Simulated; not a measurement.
A calculation on chalcopyrite AgInS2 returned lattice constant a 5.727 Å, lattice parameter c 11.244 Å, cohesive energy 4.04 eV/atom.

### Question
Which level of theory produced these numbers?
(A) LDA
(B) r²SCAN
(C) r²SCAN+rVV10
(D) PBE-D3(BJ)

### Answer
A, LDA

The others give: r²SCAN+rVV10 5.867 Å, 11.266 Å, 3.55 eV/atom; PBE-D3(BJ) 5.855 Å, 11.325 Å, 3.49 eV/atom; r²SCAN 5.896 Å, 11.332 Å, 3.37 eV/atom.

Unless a cell is named, each level is at its own relaxed cell (LDA 23.05, PBE-D3(BJ) 24.26, r²SCAN 24.62, r²SCAN+rVV10 24.24 Å³/atom).

Caveats: the relaxation could not lower the start's symmetry, so the cell can be a saddle point above a distorted one (r²SCAN+rVV10, PBE-D3(BJ), r²SCAN, LDA). The program's density-functional and Hartree–Fock values are scalar-relativistic unless marked +SOC, with PAW data made under PBE.
